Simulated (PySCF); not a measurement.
Species: C4H5F.
SMILES with atom numbers: `[F:1][C@H:2]1[CH:3]=[CH:4][CH2:5]1` (hydrogens: H6 on C2; H7 on C3; H8 on C4; H9, H10 on C5)

The closed-shell ground state was solved at several levels (PySCF, density fitting, gas phase, non-relativistic). Isolated species at its PBE0-D3(BJ)/def2-SVP geometry, gas phase.

```json
{"level": "HF/pcSseg-2", "basis functions": "250", "HOMO (eV)": "-10.17", "LUMO (eV)": "2.78", "gap (eV)": "12.95", "dipole (D)": "2.18"}
{"level": "PBE0/pcSseg-1", "basis functions": "110", "HOMO (eV)": "-7.75", "LUMO (eV)": "-0.15", "gap (eV)": "7.60", "dipole (D)": "1.88"}
{"level": "BP86/pcSseg-2", "basis functions": "250", "HOMO (eV)": "-6.69", "LUMO (eV)": "-1.36", "gap (eV)": "5.33", "dipole (D)": "1.81"}
{"level": "PBE0/pcSseg-2", "basis functions": "250", "HOMO (eV)": "-7.75", "LUMO (eV)": "-0.26", "gap (eV)": "7.49", "dipole (D)": "1.92"}
{"level": "PBE0/def2-SVP", "basis functions": "95", "HOMO (eV)": "-7.69", "LUMO (eV)": "-0.01", "gap (eV)": "7.68", "dipole (D)": "1.78"}
{"level": "PBE0/def2-TZVP", "basis functions": "185", "HOMO (eV)": "-7.72", "LUMO (eV)": "-0.18", "gap (eV)": "7.54", "dipole (D)": "1.86"}
{"level": "CAM-B3LYP/pcSseg-2", "basis functions": "250", "HOMO (eV)": "-9.08", "LUMO (eV)": "0.86", "gap (eV)": "9.94", "dipole (D)": "2.00"}
{"level": "OPBE/pcSseg-2", "basis functions": "250", "HOMO (eV)": "-6.59", "LUMO (eV)": "-1.18", "gap (eV)": "5.41", "dipole (D)": "1.74"}
{"level": "PBE0/aug-cc-pVDZ", "basis functions": "160", "HOMO (eV)": "-7.72", "LUMO (eV)": "-0.31", "gap (eV)": "7.41", "dipole (D)": "1.92"}
{"level": "wB97X-D/pcSseg-2", "basis functions": "250", "HOMO (eV)": "-9.59", "LUMO (eV)": "1.59", "gap (eV)": "11.18", "dipole (D)": "1.95"}
{"level": "PBE/pcSseg-2", "basis functions": "250", "HOMO (eV)": "-6.61", "LUMO (eV)": "-1.30", "gap (eV)": "5.31", "dipole (D)": "1.79"}
```

(1) What might PBE0/IGLO-III (225 basis functions) give for the same quantities?

(2) Over all these levels, which gives the widest orbital gap and which the narrowest?

(3) How much does the basis alone move the frontier levels among the 6 PBE0 rows (the withheld one included)?

(4) In the pcSseg-2 basis, how does the gap go with the fixed share of exact exchange?

(5) How far do the dipole and the HOMO energy spread over the levels?

Answers

(1) HOMO -7.73 eV, LUMO -0.26 eV, gap 7.47 eV, dipole 1.91 D.

(2) HF/pcSseg-2 (Hartree–Fock, all exact exchange) has the widest, 12.95 eV, and PBE/pcSseg-2 (GGA) the narrowest, 5.31 eV. The two share the basis. From the narrowest to the widest the HOMO moves by -3.56 eV and the LUMO by +4.08 eV. The HOMO need not be the same orbital at Hartree–Fock and at DFT levels.

(3) The HOMO by 0.06 eV and the LUMO by 0.30 eV. By rising basis size (HOMO, LUMO in eV): def2-SVP -7.69, -0.01; pcSseg-1 -7.75, -0.15; aug-cc-pVDZ -7.72, -0.31; def2-TZVP -7.72, -0.18; IGLO-III -7.73, -0.26; pcSseg-2 -7.75, -0.26.

(4) PBE (0 %) 5.31 eV; BP86 (0 %) 5.33 eV; OPBE (0 %) 5.41 eV; PBE0 (25 %) 7.49 eV; HF (100 %) 12.95 eV. Each rise in the share widens the gap here.

(5) The dipole runs from 1.74 to 2.18 D (mean 1.90 D) and the HOMO from -10.17 to -6.59 eV.

Time and hardware: 12 timed runs behind this (inputs of 10 atoms) took 5 to 35 s of wall time each (median 20 s), on one thread (processor not recorded). For example: PBE0/def2-SVP NMR shielding, 5 s; PBE0/aug-cc-pVDZ NMR shielding, 11 s; PBE0/def2-TZVP NMR shielding, 13 s; wB97X-D/pcSseg-2 NMR shielding, 26 s; BP86/pcSseg-2 NMR shielding, 35 s; PBE/pcSseg-2 NMR shielding, 35 s. Each time covers all that its run computed.
